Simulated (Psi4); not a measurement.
# HO2 (hydroperoxy): UB2PLYP/cc-pVDZ (density fitting, density fitting for correlation, sweep point 1)

Aim: the vertical doublet–quartet gap of HO2 (hydroperoxy) at UB2PLYP/cc-pVDZ (density fitting, density fitting for correlation, sweep point 1), from 2 runs. 

The results are computed with Psi4 1.11.

### Step 1. The system as given

HO2: 3 atoms, total charge 0, spin state doublet. As SMILES, `[O]O`. The shape is that of a PBE0-D4/def2-TZVP optimisation.

Bond lengths: O1–O2 1.309 Å, O2–H3 0.975 Å. Angles: O1–O2–H3 105.8°.

### Step 2. A single-point energy at UB2PLYP/cc-pVDZ (density fitting, density fitting for correlation, sweep point 1)

Contents of ho2.inp:

```
memory 1.6 GB

molecule mol {
  0 2
  O     -0.355150     0.941950    -0.088650
  O     -0.244540    -0.359400    -0.172440
  H      0.599690    -0.582550     0.261090
  symmetry c1
}

set {
  reference uks
  puream true
  scf_type df
  dft_radial_points 99
  dft_spherical_points 590
  num_frozen_docc 2
  maxiter 100
}

e_tot, wfn = energy("b2plyp/cc-pVDZ", return_wfn=True)
```

Command:

```sh
$ psi4 -n 1 ho2.inp ho2.out
```

ho2.out:

```text
[...]
  Running in c1 symmetry.
[...]
  Nuclear repulsion =   32.530556905833272
[...]
  Multiplicity = 2
[...]
  Nalpha       = 9
  Nbeta        = 8
[...]
    Number of basis functions: 33
[...]
   @DF-UKS iter   1:  -150.63171360406466   -5.00484e-01   8.36435e-03 ADIIS/DIIS
[...]
   @DF-UKS iter  11:  -150.67266516422561   -2.56114e-09   2.22345e-07 DIIS
[...]
   @S^2 Observed:                7.549787656E-01
[...]
    Orbital Energies [Eh]
    ---------------------
    Alpha Occupied:
       1A    -19.848162     2A    -19.826470     3A     -1.362981
       4A     -1.002800     5A     -0.648033     6A     -0.598292
       7A     -0.557950     8A     -0.385803     9A     -0.379778
    Alpha Virtual:
      10A      0.088534    11A      0.231898    12A      0.635107
      13A      0.930229    14A      0.935953    15A      0.992373
      16A      1.003989    17A      1.042800    18A      1.105510
      19A      1.368927    20A      1.377649    21A      1.548592
      22A      1.834386    23A      2.167428    24A      2.273175
      25A      2.515181    26A      2.642258    27A      2.654942
[...]
  @DF-UKS Final Energy:  -150.67266516422561
   => Energetics <=
    Nuclear Repulsion Energy =             32.5305569058332722
    One-Electron Energy =                -271.8862376558907954
    Two-Electron Energy =                  97.0449001970262799
    DFT Exchange-Correlation Energy =      -8.3618846111943785
    Empirical Dispersion Energy =           0.0000000000000000
    VV10 Nonlocal Energy =                  0.0000000000000000
    Total Energy =                       -150.6726651642256058
[...]
 Multipole Moments:
 ------------------------------------------------------------------------------------
     Multipole            Electronic (a.u.)      Nuclear  (a.u.)        Total (a.u.)
 ------------------------------------------------------------------------------------
 L = 1.  Multiply by 2.5417464519 to convert [e a0] to [Debye]
 Dipole X            :         -0.1678210            0.8880226            0.7202016
 Dipole Y            :          0.3490960           -0.7976444           -0.4485485
 Dipole Z            :          0.0000000           -0.0000000            0.0000000
 Magnitude           :                                                    0.8484610
[...]
```

Run time: 6.6 s. Hardware: 1 thread of Intel Xeon at 2.70GHz, shared host; peak memory 0.37 GiB.

### Step 3. The quartet

Contents of calc.dat:

```
memory 1600 mb

molecule molecule1 {
  0 4
  O     -0.355150     0.941950    -0.088650
  O     -0.244540    -0.359400    -0.172440
  H      0.599690    -0.582550     0.261090
  symmetry c1
}

set {
  reference            uks
  puream               true
  scf_type             df
  dft_radial_points    99
  dft_spherical_points 590
  num_frozen_docc      2
  maxiter              100
}

e, wfn = energy('b2plyp/cc-pVDZ', return_wfn=True)
```

Command:

```sh
$ psi4 -i calc.dat -o calc.out -n 1
```

calc.out:

```text
[...]
  Running in c1 symmetry.
[...]
  Nuclear repulsion =   32.530556905833272
[...]
  Multiplicity = 4
[...]
  Nalpha       = 10
  Nbeta        = 7
[...]
    Number of basis functions: 33
[...]
   @DF-UKS iter   1:  -150.40012434238812   -2.68895e-01   7.63670e-03 ADIIS/DIIS
[...]
   @DF-UKS iter  13:  -150.43611458956667   -5.76782e-09   4.37836e-07 DIIS
[...]
   @S^2 Observed:                3.766788985E+00
[...]
    Orbital Energies [Eh]
    ---------------------
    Alpha Occupied:
       1A    -19.924266     2A    -19.867249     3A     -1.448851
       4A     -1.093963     5A     -0.727887     6A     -0.666590
       7A     -0.659747     8A     -0.514203     9A     -0.453191
      10A     -0.111244
    Alpha Virtual:
      11A      0.111300    12A      0.617075    13A      0.853969
      14A      0.888778    15A      0.898714    16A      0.965050
      17A      0.998852    18A      1.040002    19A      1.339612
      20A      1.367025    21A      1.508043    22A      1.782281
      23A      2.154058    24A      2.223511    25A      2.431226
[...]
  @DF-UKS Final Energy:  -150.43611458956667
   => Energetics <=
    Nuclear Repulsion Energy =             32.5305569058332722
    One-Electron Energy =                -270.9014812810916055
    Two-Electron Energy =                  96.2847737335457481
    DFT Exchange-Correlation Energy =      -8.3499639478540768
    Empirical Dispersion Energy =           0.0000000000000000
    VV10 Nonlocal Energy =                  0.0000000000000000
    Total Energy =                       -150.4361145895666709
[...]
 Multipole Moments:
 ------------------------------------------------------------------------------------
     Multipole            Electronic (a.u.)      Nuclear  (a.u.)        Total (a.u.)
 ------------------------------------------------------------------------------------
 L = 1.  Multiply by 2.5417464519 to convert [e a0] to [Debye]
 Dipole X            :         -0.8806433            0.8880226            0.0073792
 Dipole Y            :          1.0818560           -0.7976444            0.2842116
 Dipole Z            :         -0.0000000           -0.0000000           -0.0000000
 Magnitude           :                                                    0.2843074
[...]
```

Run time: 7.5 s. Hardware: 1 thread of Intel Xeon at 2.70GHz, shared host; peak memory 0.37 GiB.

### Step 4. Outcome

Level: UB2PLYP/cc-pVDZ (density fitting, density fitting for correlation, sweep point 1), 2 core orbitals frozen.

```
                                                         quantity          value
                                            doublet: total energy  -150.78798 Eh
doublet: HOMO energy (SCF part's orbitals) (highest over α and β)       -9.66 eV
 doublet: LUMO energy (SCF part's orbitals) (lowest over α and β)       -0.25 eV
                                                    doublet: ⟨S²⟩          0.755
                                            quartet: total energy  -150.55154 Eh
quartet: HOMO energy (SCF part's orbitals) (highest over α and β)       -3.03 eV
 quartet: LUMO energy (SCF part's orbitals) (lowest over α and β)       -2.06 eV
                                                    quartet: ⟨S²⟩          3.767
                 vertical energy of the quartet above the doublet       6.434 eV
```

**Reading.** At this shape the quartet lies 6.43 eV (621 kJ/mol) above the doublet.
